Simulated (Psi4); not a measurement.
**BP86/cc-pV(D+d)Z (sweep point 2) run of AlH2Cl (SMILES [H][Al]([H])[Cl])**

Aim: the vertical ionisation energy of AlH2Cl at BP86/cc-pV(D+d)Z (sweep point 2), from 2 runs. 

The calculation is run with Psi4 1.11.

### 1 The system as given

The species is AlH2Cl (4 atoms), meant as a singlet with charge 0. As SMILES, `[H][Al]([H])[Cl]`. Geometry: a GFN2-xTB relaxation, a rough one for these elements and not checked as a minimum.

Bond lengths: Al1–Cl4 2.014 Å, Al1–H2 1.538 Å, Al1–H3 1.538 Å. Angles: H2–Al1–Cl4 121.9°, H3–Al1–Cl4 121.9°, H2–Al1–H3 116.1°.

### 2 The energy at BP86/cc-pV(D+d)Z (sweep point 2)

File alclh2.in:

```
memory 1600 mb

molecule m {
  0 1
  Al     0.049780     0.082930    -0.002200
  H      1.587020     0.109500     0.013310
  H     -0.651090     1.451440    -0.019500
  Cl    -0.985710    -1.643880     0.008400
  symmetry c1
}

set basis cc-pV(D+d)Z
set puream true
set scf_type pk
set dft_radial_points 99
set dft_spherical_points 590

e_tot, wfn = energy('bp86', return_wfn=True)
```

Launch:

```console
$ psi4 alclh2.in alclh2.out -n 1
```

alclh2.out:

```text
[...]
  Running in c1 symmetry.
[...]
  Nuclear repulsion =   73.011449274731433
[...]
  Multiplicity = 1
[...]
  Nalpha       = 16
  Nbeta        = 16
[...]
    Number of basis functions: 56
[...]
   @RKS iter   1:  -703.87181498102746   -1.80797e-01   5.52055e-03 ADIIS/DIIS
[...]
   @RKS iter   7:  -703.93853532026969   -5.96734e-08   7.70470e-07 DIIS
[...]
    Orbital Energies [Eh]
    ---------------------
    Doubly Occupied:
       1A   -100.731729     2A    -55.461749     3A     -9.184450
       4A     -7.003665     5A     -7.000591     6A     -6.998997
       7A     -3.965036     8A     -2.573132     9A     -2.567204
      10A     -2.563475    11A     -0.757078    12A     -0.405439
      13A     -0.326102    14A     -0.315374    15A     -0.312462
      16A     -0.264951
[...]
  @RKS Final Energy:  -703.93853532026969
   => Energetics <=
    Nuclear Repulsion Energy =             73.0114492747314330
    One-Electron Energy =               -1119.1284991922884728
    Two-Electron Energy =                 389.9337882081258613
    DFT Exchange-Correlation Energy =     -47.7552736108384011
    Empirical Dispersion Energy =           0.0000000000000000
    VV10 Nonlocal Energy =                  0.0000000000000000
    Total Energy =                       -703.9385353202696933
[...]
 Multipole Moments:
 ------------------------------------------------------------------------------------
     Multipole            Electronic (a.u.)      Nuclear  (a.u.)        Total (a.u.)
 ------------------------------------------------------------------------------------
 L = 1.  Multiply by 2.5417464519 to convert [e a0] to [Debye]
 Dipole X            :         -1.6496440            1.7497338            0.1000898
 Dipole Y            :         -2.7514968            2.9182085            0.1667117
 Dipole Z            :          0.0067536           -0.0115667           -0.0048131
 Magnitude           :                                                    0.1945095
[...]
```

It took 5.7 s on 1 thread of Intel Xeon Platinum 8559C (Emerald Rapids), shared host; peak memory 0.64 GiB.

### 3 The doublet cation at the same level

File job.in:

```
memory 1600 mb

molecule {
  1 2
  Al     0.049780     0.082930    -0.002200
  H      1.587020     0.109500     0.013310
  H     -0.651090     1.451440    -0.019500
  Cl    -0.985710    -1.643880     0.008400
  symmetry c1
}

set basis cc-pV(D+d)Z
set reference uks
set puream true
set scf_type pk
set dft_radial_points 99
set dft_spherical_points 590
set maxiter 150

energy("bp86")
```

Launch:

```console
$ psi4 -i job.in -o job.out -n 1
```

job.out:

```text
[...]
  Running in c1 symmetry.
[...]
  Nuclear repulsion =   73.011449274731433
[...]
  Multiplicity = 2
[...]
  Nalpha       = 16
  Nbeta        = 15
[...]
    Number of basis functions: 56
[...]
   @UKS iter   1:  -703.48473964657887    2.06279e-01   3.91014e-03 DIIS/ADIIS
[...]
   @UKS iter  10:  -703.54918128459690   -1.80997e-08   4.76597e-07 DIIS
[...]
   @S^2 Observed:                7.550114703E-01
[...]
    Orbital Energies [Eh]
    ---------------------
    Alpha Occupied:
       1A   -101.001098     2A    -55.741432     3A     -9.452077
       4A     -7.272641     5A     -7.269676     6A     -7.265525
       7A     -4.243125     8A     -2.849728     9A     -2.844557
      10A     -2.844303    11A     -1.016638    12A     -0.674031
      13A     -0.594371    14A     -0.587992    15A     -0.554478
      16A     -0.550893
    Alpha Virtual:
      17A     -0.310957    18A     -0.253868    19A     -0.193237
      20A     -0.165835    21A     -0.082137    22A     -0.057647
      23A     -0.048784    24A     -0.047454    25A     -0.033674
[...]
  @UKS Final Energy:  -703.54918128459690
   => Energetics <=
    Nuclear Repulsion Energy =             73.0114492747314330
    One-Electron Energy =               -1110.5618692592540810
    Two-Electron Energy =                 381.4306976328399514
    DFT Exchange-Correlation Energy =     -47.4294589329141445
    Empirical Dispersion Energy =           0.0000000000000000
    VV10 Nonlocal Energy =                  0.0000000000000000
    Total Energy =                       -703.5491812845968980
[...]
 Multipole Moments:
 ------------------------------------------------------------------------------------
     Multipole            Electronic (a.u.)      Nuclear  (a.u.)        Total (a.u.)
 ------------------------------------------------------------------------------------
 L = 1.  Multiply by 2.5417464519 to convert [e a0] to [Debye]
 Dipole X            :         -0.8782777            1.7497338            0.8714561
 Dipole Y            :         -1.4648298            2.9182085            1.4533787
 Dipole Z            :          0.0009836           -0.0115667           -0.0105831
 Magnitude           :                                                    1.6946555
[...]
```

It took 6.9 s on 1 thread of Intel Xeon Platinum 8559C (Emerald Rapids), shared host; peak memory 0.64 GiB.

### 4 Outcome

At BP86/cc-pV(D+d)Z (sweep point 2):

| quantity | value |
| --- | --- |
| singlet AlH2Cl: total energy | -703.93854 Eh |
| singlet AlH2Cl: dipole moment | 0.49 D |
| singlet AlH2Cl: HOMO energy | -7.21 eV |
| singlet AlH2Cl: LUMO energy | -2.27 eV |
| singlet AlH2Cl: HOMO–LUMO gap | 4.94 eV |
| doublet cation: total energy | -703.54918 Eh |
| doublet cation: HOMO energy (highest over α and β) | -14.96 eV |
| doublet cation: LUMO energy (lowest over α and β) | -13.98 eV |
| doublet cation: ⟨S²⟩ | 0.755 |
| vertical ionisation energy (to the doublet cation) | 10.595 eV |

**Reading.** Removing an electron at fixed nuclei costs 10.59 eV (1022 kJ/mol). The negative HOMO energy of the first species, 7.21 eV, lies 3.39 eV below that difference.
